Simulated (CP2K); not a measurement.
# GFN1-xTB run of C2H4F2S2 (SMILES FC(F)SCS), part 2 of 2

CP2K 2026.2.

## (3) The distorted shape

Input file molecule.xyz:

```xyz
10

F     -0.216231    -1.420352     1.534764
C     -0.441404    -0.056905     1.401076
F     -1.583051     0.168321     0.679846
S      1.062990     0.742036     0.629663
C      0.844683    -0.142099    -0.964956
S     -0.154698     0.827246    -2.112879
H     -0.554787     0.383318     2.415001
H      1.881546    -0.202420    -1.388750
H      0.539523    -1.161935    -0.799544
H     -1.274577     0.753486    -1.373073
```

Input file qs.inp:

```
&GLOBAL
 PROJECT_NAME qs
 RUN_TYPE ENERGY_FORCE
 PRINT_LEVEL MEDIUM
&END GLOBAL

&FORCE_EVAL
 METHOD QUICKSTEP
 &DFT
  CHARGE 0
  MULTIPLICITY 1
  # Quickstep
  &QS
   METHOD XTB
   EPS_DEFAULT 1.0E-10
   &XTB
    GFN_TYPE 1
    CHECK_ATOMIC_CHARGES F
   &END XTB
  &END QS
  # cluster boundary conditions
  &POISSON
   PERIODIC NONE
   POISSON_SOLVER ANALYTIC
  &END POISSON
  # self-consistent field
  &SCF
   SCF_GUESS ATOMIC
   EPS_SCF 1.0E-06
   MAX_SCF 100
   ADDED_MOS 2
   &DIAGONALIZATION
    ALGORITHM STANDARD
   &END DIAGONALIZATION
   &MIXING
    METHOD DIRECT_P_MIXING
    ALPHA 0.4
   &END MIXING
   &SMEAR ON
    METHOD FERMI_DIRAC
    ELECTRONIC_TEMPERATURE [K] 300
   &END SMEAR
  &END SCF
  # extra output
  &PRINT
   &MOMENTS
    PERIODIC F
    REFERENCE COM
    MAX_MOMENT 1
   &END MOMENTS
   &MO ON
    ENERGIES T
    OCCUPATION_NUMBERS T
    NDIGITS 6
    &EACH
     QS_SCF 0
    &END EACH
    ADD_LAST NUMERIC
   &END MO
   &HIRSHFELD OFF
   &END HIRSHFELD
  &END PRINT
 &END DFT
 &SUBSYS
  # vacuum box
  &CELL
   ABC [angstrom] 11.5 10.2 12.5
   PERIODIC NONE
  &END CELL
  &TOPOLOGY
   COORD_FILE_NAME molecule.xyz
   COORD_FILE_FORMAT XYZ
   &CENTER_COORDINATES
   &END CENTER_COORDINATES
  &END TOPOLOGY
 &END SUBSYS
 &PRINT
  &FORCES ON
  &END FORCES
 &END PRINT
&END FORCE_EVAL
```

Launch:

```sh
$ OMP_NUM_THREADS=1 cp2k.psmp -i qs.inp > qs.out 2>&1
```

Standard output:

```text
CP2K| version string:                                       CP2K version 2026.2
 CP2K| Input file name                                                    qs.inp

 GLOBAL| Basis set file name                                           BASIS_SET
 GLOBAL| Potential file name                                           POTENTIAL
 GLOBAL| Coordinate file name                                       molecule.xyz
 GLOBAL| Method name                                                        CP2K
 GLOBAL| Project name                                                         qs
 GLOBAL| Run type                                                   ENERGY_FORCE
 GLOBAL| FFT library                                                       FFTW3
 GLOBAL| Diagonalization library                                       ScaLAPACK
 GLOBAL| Global print level                                               MEDIUM
 GLOBAL| Total number of message passing processes                             1
 GLOBAL| Number of threads for this process                                    1
 GLOBAL| CPU model name           Intel(R) Xeon(R) Platinum 8259CL CPU @ 2.50GHz

 CELL| Volume [angstrom^3]:                                          1466.250000
 CELL| Vector a [angstrom]:      11.500     0.000     0.000   |a| =    11.500000
 CELL| Vector b [angstrom]:       0.000    10.200     0.000   |b| =    10.200000
 CELL| Vector c [angstrom]:       0.000     0.000    12.500   |c| =    12.500000
 CELL| Angle (b,c), alpha [degree]:                                    90.000000
 CELL| Angle (a,c), beta  [degree]:                                    90.000000
 CELL| Angle (a,b), gamma [degree]:                                    90.000000
 CELL| Numerically orthorhombic:                                             YES
 CELL| Periodicity                                                          NONE

 GENERATE|  Preliminary Number of Bonds generated:                             0
 GENERATE|  Achieved consistency in connectivity generation.

 xTB| Parameter file                                             xTB1_parameters
 xTB| Basis expansion STO-NG                                                   6
 xTB| Basis expansion STO-NG for Hydrogen                                      4
 xTB| Repulsive pair potential accuracy                               0.1000E-09
 xTB| Repulsive enhancement factor                                      0.000000
 xTB| Halogen interaction potential                                            T
 xTB| Halogen interaction potential cutoff radius                         20.000
 xTB| Nonbonded interactions                                                   F
 xTB| vdW potential type:                                              DFTD3(BJ)
 xTB| D3 Dispersion: Parameter                                         dftd3.dat
 xTB| Huckel constants ks kp kd                        1.850     2.250     2.000
 xTB| Huckel constants ksp k2sh                                  2.080     2.850
 xTB| Mataga-Nishimoto exponent                                            2.000
 xTB| Repulsion potential exponent                                         1.500
 xTB| Coordination number scaling kcn(s) kcn(p) kc     0.006    -0.003    -0.005
 xTB| Electronegativity scaling                                           -0.007
 xTB| Halogen potential scaling kxr kx2                          1.300     0.440
 xTB| SCC mixer:                                                       AUTO
 xTB| tblite accuracy:                                                 1.000E+00
 xTB| tblite SCC mixer damping:                                            0.400
 xTB| tblite SCC mixer iterations:                                           250
 xTB| tblite SCC mixer memory:                                               250
 xTB| tblite SCC mixer solver:                                         GVD
 xTB| tblite SCC mixer omega0:                                         1.000E-02
 xTB| tblite SCC mixer min weight:                                     1.000E+00
 xTB| tblite SCC mixer max weight:                                     1.000E+05
 xTB| tblite SCC mixer weight factor:                                  1.000E-02

 vdW POTENTIAL|                                                   Pair Potential
 vdW POTENTIAL|          DFT-D3 (Version 3.1)
 vdW POTENTIAL|          Potential Form: S. Grimme et al, JCP 132: 154104 (2010)
 vdW POTENTIAL|          BJ Damping: S. Grimme et al, JCC 32: 1456 (2011)
 vdW POTENTIAL|          Cutoff Radius [Bohr]:                             15.00
 vdW POTENTIAL|          s6 Scaling Factor:                               1.0000
 vdW POTENTIAL|          a1 Damping Factor:                               0.6300
 vdW POTENTIAL|          s8 Scaling Factor:                               2.4000
 vdW POTENTIAL|          a2 Damping Factor:                               5.0000
 vdW POTENTIAL|          Cutoff for CN calculation:                   0.1000E-05

 ATOMIC KIND INFORMATION

  1. Atomic kind: F                                     Number of atoms:       2

     Orbital Basis Set                                           Fluorine_STO-6G

       Number of orbital shell sets:                                           2
       Number of orbital shells:                                               2
       Number of primitive Cartesian functions:                               12
       Number of Cartesian basis functions:                                    4
       Number of spherical basis functions:                                    4
       Norm type:                                                              2

[... 103 lines left out ...]
 PW_GRID| Volume element (a.u.^3)   10.18         Volume (a.u.^3)      9894.7456
 PW_GRID| Grid span                                                    FULLSPACE

 POISSON| Solver                                                        ANALYTIC
 POISSON| Periodicity                                                       NONE

 Extrapolation method: initial_guess

 Number of electrons:                                                         38
 Number of occupied orbitals:                                                 19
 Number of molecular orbitals:                                                21

 Number of orbital functions:                                                 42
 Number of independent orbital functions:                                     42

 SCF WAVEFUNCTION OPTIMIZATION

  Step     Update method      Time    Convergence         Total energy    Change
  ------------------------------------------------------------------------------
     1 P_Mix/Diag. 0.40E+00    0.0     1.02533496       -23.8406003095 -2.38E+01
     2 P_Mix/Diag. 0.40E+00    0.0     0.42255258       -23.8307982923  9.80E-03
     3 P_Mix/Diag. 0.40E+00    0.0     0.14269904       -23.9126164471 -8.18E-02
     4 P_Mix/Diag. 0.40E+00    0.0     0.05760398       -23.9661153685 -5.35E-02
     5 DIIS/Diag.  0.18E-01    0.0     0.02584191       -23.9988609648 -3.27E-02
     6 DIIS/Diag.  0.29E-01    0.0     0.01335695       -24.0477194249 -4.89E-02
     7 DIIS/Diag.  0.71E-02    0.0     0.00481037       -24.0482719960 -5.53E-04
     8 DIIS/Diag.  0.19E-02    0.0     0.00124172       -24.0482943282 -2.23E-05
     9 DIIS/Diag.  0.49E-03    0.0     0.00033669       -24.0482968702 -2.54E-06
    10 DIIS/Diag.  0.26E-04    0.0     0.00003344       -24.0482971250 -2.55E-07
    11 DIIS/Diag.  0.21E-04    0.0     0.00001883       -24.0482971251 -1.35E-10
    12 DIIS/Diag.  0.49E-05    0.0     0.00000443       -24.0482971257 -6.06E-10
    13 DIIS/Diag.  0.13E-05    0.0     0.00000312       -24.0482971257 -3.32E-11
    14 DIIS/Diag.  0.26E-05    0.0     0.00000229       -24.0482971257  3.13E-12
    15 DIIS/Diag.  0.62E-06    0.0     0.00000044       -24.0482971257 -4.46E-12

  *** SCF run converged in    15 steps ***

  Core Hamiltonian energy:                                    -24.17619919396877
  Repulsive potential energy:                                   0.08619268590318
  Electronic energy:                                            0.04461588493929
  DFTB3 3rd order energy:                                       0.00108577477319
  Dispersion energy:                                           -0.00399227737237
  Correction for halogen bonding:                               0.00000000000000
  Electronic entropic energy:                                  -0.00000000000000
  Fermi energy:                                                -0.27309105814493

  Total energy:                                               -24.04829712572549
  Total energy (extrapolated to T->0):                        -24.04829712572549

 MULLIKEN POPULATION ANALYSIS

  # Atom   Element   Kind        Atomic population                    Net charge
       1     F          1                 7.264330                     -0.264330
       3     F          1                 7.255490                     -0.255490
       2     C          2                 3.544366                      0.455634
[... 6 lines of this table left out ...]
      10     H          4                 0.860981                      0.139019
 # Total charge                          38.000000                     -0.000000

 TB_DIPOLE| Dipole type                                             non-periodic
 TB_DIPOLE| Ref. Point [Bohr]      10.58941854      10.54513312      11.50496349
 TB_DIPOLE| Moment [a.u.]           0.23610601       0.23796086       0.25624783
 TB_DIPOLE| Moment [Debye]          0.60012156       0.60483611       0.65131696
 TB_DIPOLE| Derivative [a.u.]       0.00000000       0.00000000       0.00000000

 MO| EIGENVALUES AND OCCUPATION NUMBERS
 MO|
 MO|  Index      Eigenvalue [a.u.]        Eigenvalue [eV]             Occupation
 MO|      1              -0.894460             -24.339500               2.000000
 MO|      2              -0.887870             -24.160178               2.000000
 MO|      3              -0.876567             -23.852598               2.000000
[... 17 lines of this table left out ...]
 MO|     21              -0.198872              -5.411585               0.000000
 MO| Sum:                                                              38.000000
 MO| E(Fermi):           -0.273091 a.u.         -7.431186 eV
 MO| Band gap:            0.163017 a.u.          4.435915 eV

 ENERGY| Total FORCE_EVAL ( QS ) energy [hartree]            -24.048297125725988

 FORCES| Atomic forces [hartree/bohr]
 FORCES|   Atom     x               y               z               |f|
 FORCES|      1 -1.16333166E-02  2.94354997E-02 -7.09106155E-03   3.24355646E-02
 FORCES|      2  2.14020663E-02  4.99495932E-03  1.93717455E-03   2.20624275E-02
 FORCES|      3  1.97056616E-02 -1.03418285E-02  1.24402973E-02   2.54956371E-02
[... 7 lines of this table left out ...]
 FORCES| Sum     3.51281504E-16 -1.91903785E-16 -1.61329283E-16
 FORCES| Total atomic force                                       4.31570267E-16

 MEMORY| Estimated peak process memory [MiB]                                 199

 -------------------------------------------------------------------------------
 ----                             MULTIGRID INFO                            ----
 -------------------------------------------------------------------------------
 total grid count     :          3422              cutoff [a.u.]            1.00

 -------------------------------------------------------------------------------
 -                                                                             -
 -                                T I M I N G                                  -
 -                                                                             -
 -------------------------------------------------------------------------------
 SUBROUTINE                       CALLS  ASD         SELF TIME        TOTAL TIME
                                MAXIMUM       AVERAGE  MAXIMUM  AVERAGE  MAXIMUM
 CP2K                                 1  1.0    0.008    0.008    0.164    0.164
 qs_init_subsys                       1  2.0    0.003    0.003    0.100    0.100
 qs_dispersion_pairpot_init           1  3.0    0.087    0.087    0.087    0.087
 qs_forces                            1  2.0    0.000    0.000    0.053    0.053
 qs_energies                          1  3.0    0.000    0.000    0.050    0.050
 scf_env_do_scf                       1  4.0    0.000    0.000    0.043    0.043
 scf_env_do_scf_inner_loop           15  5.0    0.001    0.001    0.043    0.043
 qs_scf_new_mos                      15  6.0    0.000    0.000    0.037    0.037
 cp_dbcsr_plus_fm_fm_t               17  7.9    0.000    0.000    0.017    0.017
 calculate_dm_sparse                 16  7.0    0.000    0.000    0.017    0.017
 dbcsr_multiply_generic              17  8.9    0.001    0.001    0.013    0.013
 eigensolver                         16  7.0    0.001    0.001    0.009    0.009
 copy_dbcsr_to_fm                    31  7.4    0.000    0.000    0.009    0.009
 dbcsr_complete_redistribute         65  9.2    0.004    0.004    0.008    0.008
 qs_diis_b_step                      14  7.0    0.000    0.000    0.007    0.007
 -------------------------------------------------------------------------------

 -------------------------------------------------------------------------------
```

Run time: 1.2 s. Hardware: 1 thread of Intel Xeon Platinum 8259CL at 2.50GHz (Skylake/Cascade Lake), shared host; peak memory 0.19 GiB.

## (4) Results

What follows sums up all 2 parts.

At GFN1-xTB:

```
                                                  quantity          value
                                 first shape: total energy   -24.04881 Eh
    first shape: dipole moment (from atomic charges alone)         1.24 D
                                  first shape: HOMO energy      -10.98 eV
                                  first shape: LUMO energy       -6.47 eV
                                first shape: HOMO–LUMO gap        4.51 eV
                            first shape: dispersion energy  -10.47 kJ/mol
                     first shape: largest force on an atom     1.983 eV/Å
                             distorted shape: total energy   -24.04830 Eh
distorted shape: dipole moment (from atomic charges alone)         1.07 D
                              distorted shape: HOMO energy      -10.99 eV
                              distorted shape: LUMO energy       -6.55 eV
                            distorted shape: HOMO–LUMO gap        4.44 eV
                        distorted shape: dispersion energy  -10.48 kJ/mol
                 distorted shape: largest force on an atom     2.081 eV/Å
                    energy change with the atoms displaced       0.014 eV
```

With the atoms displaced the energy rises by 0.01 eV (0.3 kcal/mol). The first shape isn't relaxed at this level, so the change isn't measured from a minimum. The largest force (first shape) is 1.98 eV/Å: the shape isn't a stationary point for this species at this level. The dipole (first shape) comes from point charges on the atoms alone, without atomic dipoles, so it is partial. The dipole (distorted shape) comes from point charges on the atoms alone, without atomic dipoles, so it is partial.
